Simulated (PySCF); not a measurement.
Telling isomers of C4H2N2 apart by NMR

Theory: geometry: GFN2-xTB, J: B3LYP/pcJ-1, NMR shieldings at PBE0/pcSseg-1/GIAO, in PySCF 2.14.0 with density-fitted response routines (averaged over atoms made equivalent by symmetry, fast rotation or ring inversion, isolated molecule, one computed conformer, non-relativistic Hamiltonian).

Scale: ¹H, ¹³C against TMS (reference shieldings calculated alike). Multiplet labels drop J under 1 Hz and among equivalent protons, and merge close values. Unscaled 3J(H,H) run several per cent high. Shifts are as computed. Against solution values, carbons near 30 ppm lie about +3 ppm off and those near 130 ppm about +5 ppm. Of 1211 compounds with measured shifts, 218 miss one by over three times the rms of a fit or turn the order of signals round; such compounds aren't used in these exercises.

(1) Tabulate the signals of `C=C(C#N)C#N`, `N#C/C=C\C#N` and their relative energies.

(2) What is the quickest way to tell C=C(C#N)C#N from N#C/C=C\C#N?

Answers

(1) 
| SMILES | carbon types | δC | δH | E rel. (kcal/mol) |
| --- | --- | --- | --- | --- |
| C=C(C#N)C#N | 3×C 1×CH2 | 158.0, 117.9, 103.3 | 7.02 (s, 2H) | 3.3 |
| N#C/C=C\C#N | 2×C 2×CH | 126.0, 119.3 | 6.08 (s, 2H) | 0.0 |

Energies are electronic energies at PBE0/pcSseg-1 on these geometries, without zero-point or thermal terms, each for the one conformer computed, which needn't be the lowest.

(2) Count the carbon signals: 3 against 2. The first has a terminal =CH2 carbon at 158.0 ppm, the second an alkene CH at 126.0 ppm. In the proton spectra the most deshielded non-exchanging signals are 7.02 (s, 2H) and 6.08 (s, 2H).

Wall time of the runs with 8 atoms in the input: PBE0/pcSseg-1 NMR shielding (2 runs), 5 to 5.2 s each; B3LYP/pcJ-1 indirect spin-spin coupling (2 runs), 15 to 16 s each. They ran on one thread (processor not recorded). The times give a sense of scale, and aren't a controlled comparison.
